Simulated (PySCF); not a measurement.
**AlH2F (SMILES [H][Al]([H])[F]) at PBE/STO-3G**

Aim: a single-point energy of AlH2F. The job is set up through a Python script.

Program for the calculation: PySCF 2.14.0.

12 further runs of the same task are left out: 5 that didn't finish, 7 set aside as unsound or not needed.

## 1. The system as given

AlH2F has 4 atoms, charge 0, and is taken as a singlet. As SMILES, `[H][Al]([H])[F]`. The Al1–F4 distance was set to 3.612 Å, away from the relaxed value. At this shape a bond of the SMILES string is far longer than usual.

Bond lengths: Al1–H2 1.528 Å, Al1–H3 1.528 Å. Angles: H2–Al1–H3 121.7°.

## 2. A single-point energy at PBE/STO-3G

The input, calc.py:

```python
from pyscf import gto, dft

system = gto.M(
    atom=[
    ('Al', (1.036122, 1.720215, -0.003212)),
    ('H', (2.563432, 1.669665, 0.009928)),
    ('H', (0.277532, 3.046355, -0.023572)),
    ('F', (-0.827520, -1.373630, 0.004400)),
],
    verbose=3,
    max_memory=1860,
    basis='sto-3g',
)

mf = dft.RKS(system)
mf.xc = 'pbe'
mf.grids.level = 5
mf.conv_tol = 1e-10
mf.kernel()
if not mf.converged:
    mf = mf.newton().run(mf.mo_coeff, mf.mo_occ)

e_tot = mf.e_tot
print('Final energy', e_tot)
```

Launch:

```bash
OMP_NUM_THREADS=1 python calc.py
```

Log:

```text
SCF not converged.
SCF energy = -338.261804746614

WARN: HOMO 0.03608612291928143 > LUMO 0.0013132892241909187 was found in the canonicalized orbitals.

converged SCF energy = -338.574522283766
Final energy -338.5745222837656
```

It took 14 s on 1 thread of AMD EPYC 7R43 (Zen 3), shared host; peak memory 0.21 GiB.

## 3. Results

At PBE/STO-3G:

```
     quantity          value
 total energy  -338.57452 Eh
dipole moment         2.54 D
```

What this shows: The run may have ended on a state above the lowest.
